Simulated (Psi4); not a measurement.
C$_{3}$H$_{6}$, charge +2, singlet, at a GFN2-xTB geometry of the parent state (a state made from the parent by changing its charge).

Here is a job for Psi4.
```
memory 2 GB

molecule {
2 1
C     1.27989193    0.12352179    0.00919112
C     0.00825223    0.47486055    0.00924347
H     1.58086326   -0.91147352   -0.00926160
H     2.07459801    0.84971927    0.02748105
H    -0.26659719    1.52209281    0.02807201
C    -1.13573952   -0.48243353   -0.01537878
H    -0.78376375   -1.51090673   -0.03343425
H    -1.76443256   -0.33959044    0.86334919
H    -1.75509560   -0.30553422   -0.89454124
}

set {
  basis cc-pvdz
}

energy('cam-b3lyp')
print_variables()
```

What does this run give for the number of basis functions, total energy?


| Property | Value |
|---|---|
| number of basis functions | 72 |
| total energy | -116.7885 Eh |
